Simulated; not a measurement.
A nudged elastic band was laid between two geometries of C$_{3}$H$_{7}$NS (12 atoms, charge 0, multiplicity 1).

Theory: RKS B3LYP-D4/def2-SVP.

```json
{"movable images": "7", "climbing image": "yes", "spring": "5.0 eV/Å²", "optimiser": "quadratic models (default)", "start path": "through a guess of the saddle point", "force threshold": "0.05 eV/Å", "iteration limit": "60", "end points": "relaxed"}
```

First end point:

```xyz
12
Properties=species:S:1:pos:R:3
N -1.679 -0.372 0.454
C -0.309 -0.772 0.345
C 0.775 0.103 0.887
C 0.709 -0.137 -0.610
S 0.119 1.154 -1.715
H -1.771 0.633 0.304
H -2.237 -0.821 -0.274
H -0.177 -1.851 0.484
H 0.484 1.097 1.241
H 1.602 -0.348 1.444
H 1.463 -0.801 -1.046
H 1.098 2.059 -1.480
```

Last end point:

```xyz
12
Properties=species:S:1:pos:R:3
N -1.394 -0.573 0.293
C 0.029 -1.090 0.224
C 0.962 -0.044 0.786
C 0.848 -0.207 -0.710
S 0.094 1.176 -1.651
H -1.514 0.406 -0.075
H -2.003 -1.180 -0.264
H -1.729 -0.617 1.259
H 0.593 0.921 1.176
H 1.865 -0.385 1.308
H 1.645 -0.683 -1.290
H 0.680 2.222 -1.021
```

Task: Which bonds break or form, and what moves?

Result: Bonds broken: C2–H8. Bonds formed: N1–H8.

Task: Give the energies along the band, and the barrier.

Result: It converged. The highest image is number 4 of 0 to 8, 3.58 eV above the first end and 1.02 eV above the last; the last end lies 2.57 eV above the first. Neighbouring images differ by up to 1.7 eV, so the band resolves the path poorly. A vibrational analysis at the climbing image gives one clearly imaginary mode, 1598i cm⁻¹: a first-order saddle point. The orbitals stay closed-shell, which can raise the energy where a bond breaks towards radicals; this wasn't checked here.

```csv
image,path coordinate (Å),energy (eV),C2–H8 (Å),N1–H8 (Å)
0,0.00,0.00,1.10,2.11
1,0.45,0.03,1.10,2.10
2,0.90,0.57,1.09,1.89
3,1.34,2.26,1.15,1.54
4,1.79,3.58,1.40,1.17
5,2.30,2.92,1.84,1.02
6,2.81,2.65,2.06,1.02
7,3.32,2.59,2.08,1.02
8,3.83,2.57,2.09,1.02
```

Task: What is the geometry of the highest image?

Result: 
```xyz
12
Properties=species:S:1:pos:R:3
N -1.542 -0.520 0.341
C -0.042 -0.939 0.275
C 0.890 0.093 0.820
C 0.852 -0.176 -0.671
S 0.123 1.063 -1.777
H -1.783 0.393 0.749
H -2.016 -0.675 -0.549
H -1.187 -1.521 0.823
H 0.500 1.072 1.134
H 1.760 -0.236 1.401
H 1.670 -0.739 -1.134
H 0.852 2.131 -1.378
```

The band took 14 iterations and about 8 core-minutes.

The run took 4 min on 2 threads of Arm Neoverse V2, on a shared host, peak memory 0.25 GiB.
